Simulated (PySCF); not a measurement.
The aim was a calculation of CH4, charge -1, doublet, at the geometry of the source list (a state made from the parent by changing its charge; the spin is typed, not shown lowest) (in this run its highest filled SCF level lies above zero, so its values depend strongly on the basis, on diffuse functions most of all) with MP2/pcseg-1 run with PySCF.

Here is a job for PySCF.
```python
from pyscf import gto, scf, mp

mol = gto.Mole()
mol.atom = '''
    C    -0.00000000   -0.00000000    0.00000000
    H    -0.70640000   -0.28200000   -0.76870000
    H     0.11510000    1.07520000    0.00700000
    H    -0.36470000   -0.32970000    0.96310000
    H     0.95600000   -0.46350000   -0.20140000
'''
mol.basis = 'pcseg-1'
mol.charge = -1
mol.spin = 1
mol.verbose = 4
mol.build()

mf = scf.UHF(mol)
mf.max_cycle = 2
mf.kernel()

pt = mp.MP2(mf)
pt.kernel()
print('E(MP2) = %.10f' % pt.e_tot)
```

The log (banner, timings and long lists left out):

```
[INPUT]  4 H     -0.364700000000  -0.329700000000   0.963100000000 AA   -0.689183117629  -0.623042703269   1.819995230569 Bohr   0.0
[INPUT]  5 H      0.956000000000  -0.463500000000  -0.201400000000 AA    1.806578175084  -0.875888058736  -0.380590841487 Bohr   0.0

nuclear repulsion = 13.5427098378268
number of shells = 11
number of NR pGTOs = 53
number of NR cGTOs = 34
basis = pcseg-1
ecp = {}

******** <class 'pyscf.scf.uhf.UHF'> ********
method = UHF
initial guess = minao
damping factor = 0
level_shift factor = 0
DIIS = <class 'pyscf.scf.diis.CDIIS'>
diis_start_cycle = 1
diis_space = 8
diis_damp = 0
SCF conv_tol = 1e-09
SCF conv_tol_grad = None
SCF max_cycles = 2
direct_scf = True
direct_scf_tol = 1e-13
number electrons alpha = 6  beta = 5
Set gradient conv threshold to 3.16228e-05
init E= -40.0358985952157

cycle= 1 E= -40.0110195756183  delta_E= 0.0249  |g|= 0.128  |ddm|= 6.06
cycle= 2 E= -40.0218731476875  delta_E= -0.0109  |g|= 0.0464  |ddm|= 0.827
SCF not converged.
SCF energy = -40.0218731476875 after 2 cycles  <S^2> = 0.75113065  2S+1 = 2.0011303

******** <class 'pyscf.mp.ump2.UMP2'> ********
nocc = (np.int64(6), np.int64(5)), nmo = (34, 34)
Init E(MP2) = -0.177517661427647
cycle = 1  E_corr(MP2) = -0.178570282167266  dE = -0.00105262074  norm(t2) = 0.00315442
cycle = 2  E_corr(MP2) = -0.178587594959074  dE = -1.73127918e-05  norm(t2) = 4.72118e-05
cycle = 3  E_corr(MP2) = -0.178587802872156  dE = -2.07913081e-07  norm(t2) = 7.36995e-07
cycle = 4  E_corr(MP2) = -0.178587803310107  dE = -4.37951259e-10  norm(t2) = 4.0822e-09
E(UMP2) = -40.2004609509976  E_corr = -0.178587803310107
E(SCS-UMP2) = -40.202660570948  E_corr = -0.180787423260522
E_corr(same-spin) = -0.0386745469749306
E_corr(oppo-spin) = -0.139913256335176
E(MP2) = -40.2004609510
```

**Question.** Why isn't this the intended calculation, and what should change?

**Answer.** The correlated step ran on an unconverged SCF. The run doesn't converge: `SCF not converged.`. Mend: converge the SCF first.
```diff
 mf = scf.UHF(mol)
-mf.max_cycle = 2
 mf.kernel()
```
The mended run converges to -40.20163 Eh.
